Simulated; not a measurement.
Relaxation of HN (multiplicity 3; pre-relaxed with PBE0/def2-TZVP). Method: frozen-core CCSD(T)/def2-TZVP, unrestricted.

Input:
```yaml
crystal:
  periodic: [false, false, false]
  atoms:
    - { symbol: N, position_ang: [0.519272, 0.010963, -0.021408] }
    - { symbol: H, position_ang: [-0.519272, -0.010963, 0.021408] }
basis:
  gaussian: { orbitals: def2-TZVP }
correlation:
  method: ccsd_t
scf:
  omitted_lower_state_checks: [cluster_reference, increment]
magnetization:
  spin_polarized: true
  initial_magnetization: 2
relax:
  f_tol: 0.004
  max_steps: 150
  escape_saddle: false
```

Output:

```
[...]
cycle  10  -4.15111879 eV  change   -1.0e-6 eV  update   2.6e-6  0.01 s
cycle  11  -4.15111828 eV  change    5.1e-7 eV  update   8.1e-7  0.01 s
perturbative tasks: 0 of 660
perturbative tasks: 33 of 660
perturbative tasks: 66 of 660
perturbative tasks: 99 of 660
perturbative tasks: 132 of 660
perturbative tasks: 165 of 660
perturbative tasks: 198 of 660
perturbative tasks: 231 of 660
perturbative tasks: 264 of 660
perturbative tasks: 297 of 660
perturbative tasks: 330 of 660
perturbative tasks: 363 of 660
perturbative tasks: 396 of 660
perturbative tasks: 429 of 660
perturbative tasks: 462 of 660
perturbative tasks: 495 of 660
perturbative tasks: 528 of 660
perturbative tasks: 561 of 660
perturbative tasks: 594 of 660
perturbative tasks: 627 of 660
perturbative correction -0.09788619 eV, -0.0035972510 hartree
the calculation of the forces begins
relax step   1: F+E_penalty+E_count = -1500.40585625 eV  Δ(F+E_penalty+E_count) = +0.000e0 eV  max|allowed force component| = 1.096e-1 eV/Å  Δτ_max = 0.0000 Å  (32 SCF iters, accepted)
these checks for a lower state are left out or cut short: starts, cluster_reference, orbital_swaps, neighbouring_geometries, increment
integrals: 0.01 GiB planned
267 factors; integrals over basis functions are off by at most 3.4e-4 eV
mean field: 0.05 GiB planned
mean field evaluation 16: about -1496.1553 eV, gradient 8.6e-2 eV
mean field -1496.15534508 eV, -54.9826948011 hartree, gradient 2.0e-6 eV, S^2 2.016325; 0 other end points of the search recorded, 0 dependent functions left out
1 core orbitals not correlated
reference -1496.15534508 eV, -54.9826948011 hartree; 4, 2 occupied and 32, 34 virtual orbitals, 267 factors
densities: 0.08 GiB planned
second order -3.62180021 eV of doubles, -0.00000000 eV of singles
coupled cluster: 0.07 GiB planned
cycle   1  -4.01060127 eV  change   -3.9e-1 eV  update   3.7e-2  0.01 s
cycle   2  -4.14249566 eV  change   -1.3e-1 eV  update   1.4e-2  0.01 s
cycle   3  -4.15164562 eV  change   -9.1e-3 eV  update   4.3e-3  0.01 s
cycle   4  -4.15189527 eV  change   -2.5e-4 eV  update   1.5e-3  0.01 s
cycle   5  -4.15238725 eV  change   -4.9e-4 eV  update   6.6e-4  0.01 s
cycle   6  -4.15259065 eV  change   -2.0e-4 eV  update   2.4e-4  0.01 s
cycle   7  -4.15263361 eV  change   -4.3e-5 eV  update   9.0e-5  0.01 s
cycle   8  -4.15260964 eV  change    2.4e-5 eV  update   3.5e-5  0.01 s
cycle   9  -4.15261033 eV  change   -6.8e-7 eV  update   1.1e-5  0.01 s
cycle  10  -4.15261129 eV  change   -9.7e-7 eV  update   2.6e-6  0.01 s
cycle  11  -4.15261072 eV  change    5.7e-7 eV  update   8.1e-7  0.01 s
perturbative tasks: 0 of 660
perturbative tasks: 33 of 660
perturbative tasks: 66 of 660
perturbative tasks: 99 of 660
perturbative tasks: 132 of 660
perturbative tasks: 165 of 660
perturbative tasks: 198 of 660
perturbative tasks: 231 of 660
perturbative tasks: 264 of 660
perturbative tasks: 297 of 660
perturbative tasks: 330 of 660
perturbative tasks: 363 of 660
perturbative tasks: 396 of 660
perturbative tasks: 429 of 660
perturbative tasks: 462 of 660
perturbative tasks: 495 of 660
perturbative tasks: 528 of 660
perturbative tasks: 561 of 660
perturbative tasks: 594 of 660
perturbative tasks: 627 of 660
perturbative correction -0.09804704 eV, -0.0036031621 hartree
the calculation of the forces begins
relax step   2: F+E_penalty+E_count = -1500.40600284 eV  Δ(F+E_penalty+E_count) = -1.466e-4 eV  max|allowed force component| = 3.584e-2 eV/Å  Δτ_max = 0.0010 Å  (24 SCF iters, accepted)
these checks for a lower state are left out or cut short: starts, cluster_reference, orbital_swaps, neighbouring_geometries, increment
integrals: 0.01 GiB planned
267 factors; integrals over basis functions are off by at most 3.4e-4 eV
mean field: 0.05 GiB planned
mean field -1496.15455532 eV, -54.9826657780 hartree, gradient 7.4e-6 eV, S^2 2.016362; 0 other end points of the search recorded, 0 dependent functions left out
1 core orbitals not correlated
reference -1496.15455532 eV, -54.9826657780 hartree; 4, 2 occupied and 32, 34 virtual orbitals, 267 factors
densities: 0.08 GiB planned
second order -3.62228422 eV of doubles, -0.00000000 eV of singles
coupled cluster: 0.07 GiB planned
cycle   1  -4.01114582 eV  change   -3.9e-1 eV  update   3.7e-2  0.01 s
cycle   2  -4.14319098 eV  change   -1.3e-1 eV  update   1.4e-2  0.01 s
cycle   3  -4.15236736 eV  change   -9.2e-3 eV  update   4.4e-3  0.01 s
cycle   4  -4.15262017 eV  change   -2.5e-4 eV  update   1.5e-3  0.01 s
cycle   5  -4.15311461 eV  change   -4.9e-4 eV  update   6.6e-4  0.01 s
cycle   6  -4.15331949 eV  change   -2.0e-4 eV  update   2.5e-4  0.01 s
cycle   7  -4.15336261 eV  change   -4.3e-5 eV  update   9.0e-5  0.01 s
cycle   8  -4.15333840 eV  change    2.4e-5 eV  update   3.5e-5  0.01 s
cycle   9  -4.15333919 eV  change   -7.9e-7 eV  update   1.1e-5  0.01 s
cycle  10  -4.15334016 eV  change   -9.7e-7 eV  update   2.6e-6  0.01 s
cycle  11  -4.15333959 eV  change    5.7e-7 eV  update   8.1e-7  0.01 s
perturbative tasks: 0 of 660
perturbative tasks: 33 of 660
perturbative tasks: 66 of 660
perturbative tasks: 99 of 660
perturbative tasks: 132 of 660
perturbative tasks: 165 of 660
perturbative tasks: 198 of 660
perturbative tasks: 231 of 660
perturbative tasks: 264 of 660
perturbative tasks: 297 of 660
perturbative tasks: 330 of 660
perturbative tasks: 363 of 660
perturbative tasks: 396 of 660
perturbative tasks: 429 of 660
perturbative tasks: 462 of 660
perturbative tasks: 495 of 660
perturbative tasks: 528 of 660
perturbative tasks: 561 of 660
perturbative tasks: 594 of 660
perturbative tasks: 627 of 660
perturbative correction -0.09812570 eV, -0.0036060530 hartree
the calculation of the forces begins
relax step   3: F+E_penalty+E_count = -1500.40602061 eV  Δ(F+E_penalty+E_count) = -1.778e-5 eV  max|allowed force component| = 2.401e-4 eV/Å  Δτ_max = 0.0005 Å  (21 SCF iters, accepted)
these checks for a lower state are left out or cut short: cluster_reference, increment
integrals: 0.01 GiB planned
267 factors; integrals over basis functions are off by at most 3.4e-4 eV
mean field: 0.05 GiB planned
mean field evaluation 32: about -1496.1546 eV, gradient 7.4e-6 eV
mean field -1496.15455532 eV, -54.9826657780 hartree, gradient 7.4e-6 eV, S^2 2.016362; 1 other end points of the search recorded, 0 dependent functions left out
1 core orbitals not correlated
reference -1496.15455532 eV, -54.9826657780 hartree; 4, 2 occupied and 32, 34 virtual orbitals, 267 factors
densities: 0.08 GiB planned
second order -3.62228422 eV of doubles, -0.00000000 eV of singles
coupled cluster: 0.07 GiB planned
cycle   1  -4.01114582 eV  change   -3.9e-1 eV  update   3.7e-2  0.01 s
cycle   2  -4.14319098 eV  change   -1.3e-1 eV  update   1.4e-2  0.01 s
cycle   3  -4.15236736 eV  change   -9.2e-3 eV  update   4.4e-3  0.01 s
cycle   4  -4.15262017 eV  change   -2.5e-4 eV  update   1.5e-3  0.01 s
cycle   5  -4.15311461 eV  change   -4.9e-4 eV  update   6.6e-4  0.01 s
cycle   6  -4.15331949 eV  change   -2.0e-4 eV  update   2.5e-4  0.01 s
cycle   7  -4.15336261 eV  change   -4.3e-5 eV  update   9.0e-5  0.01 s
cycle   8  -4.15333840 eV  change    2.4e-5 eV  update   3.5e-5  0.01 s
cycle   9  -4.15333919 eV  change   -7.9e-7 eV  update   1.1e-5  0.01 s
cycle  10  -4.15334016 eV  change   -9.7e-7 eV  update   2.6e-6  0.01 s
cycle  11  -4.15333959 eV  change    5.7e-7 eV  update   8.1e-7  0.01 s
perturbative tasks: 0 of 660
perturbative tasks: 33 of 660
perturbative tasks: 66 of 660
perturbative tasks: 99 of 660
perturbative tasks: 132 of 660
perturbative tasks: 165 of 660
perturbative tasks: 198 of 660
perturbative tasks: 231 of 660
perturbative tasks: 264 of 660
perturbative tasks: 297 of 660
perturbative tasks: 330 of 660
perturbative tasks: 363 of 660
perturbative tasks: 396 of 660
perturbative tasks: 429 of 660
perturbative tasks: 462 of 660
perturbative tasks: 495 of 660
perturbative tasks: 528 of 660
perturbative tasks: 561 of 660
perturbative tasks: 594 of 660
perturbative tasks: 627 of 660
perturbative correction -0.09812570 eV, -0.0036060530 hartree
the calculation of the forces begins
Total energy: -1500.40602061 eV, -55.1389042458 hartree
Atom 0 at     0.520771     0.010995    -0.021470 Å, force     0.000240     0.000005    -0.000010 eV/Å
Atom 1 at    -0.520771    -0.010995     0.021470 Å, force    -0.000240    -0.000005     0.000010 eV/Å
Dipole moment:    -0.333898    -0.007049     0.013766 e Å
Checks for a lower state left out: cluster_reference, increment
```

Vibrations at the relaxed geometry, end of the output:

```
perturbative tasks: 0 of 660
perturbative tasks: 33 of 660
perturbative tasks: 66 of 660
perturbative tasks: 99 of 660
perturbative tasks: 132 of 660
perturbative tasks: 165 of 660
perturbative tasks: 198 of 660
perturbative tasks: 231 of 660
perturbative tasks: 264 of 660
perturbative tasks: 297 of 660
perturbative tasks: 330 of 660
perturbative tasks: 363 of 660
perturbative tasks: 396 of 660
perturbative tasks: 429 of 660
perturbative tasks: 462 of 660
perturbative tasks: 495 of 660
perturbative tasks: 528 of 660
perturbative tasks: 561 of 660
perturbative tasks: 594 of 660
perturbative tasks: 627 of 660
perturbative correction -0.09832618 eV, -0.0036134206 hartree
the calculation of the forces begins
Total energy: -1500.40602068 eV, -55.1389042481 hartree
Atom 0 at     0.520771     0.010995    -0.021470 Å, force     0.000240     0.000005    -0.000010 eV/Å
Atom 1 at    -0.520771    -0.010995     0.021470 Å, force    -0.000240    -0.000005     0.000010 eV/Å
Dipole moment:    -0.333897    -0.007049     0.013766 e Å
Vibrations: 3231.76 cm⁻¹, zero-point energy 0.200344 eV
Checks for a lower state left out: cluster_reference, increment
```

Outcome: the intended bonds are there; minimum. No other multiplicity that converged ends lower. <S²> of the reference = 2.02. Bonds are judged by distance (1.2 times the sum of covalent radii, 1.32 for bridging hydrogen, 1.5 where pieces are held stiffly; atoms across a flat four-ring of two O, N, S or halogen bridges, and doubly bridged s-block atoms, are not joined).
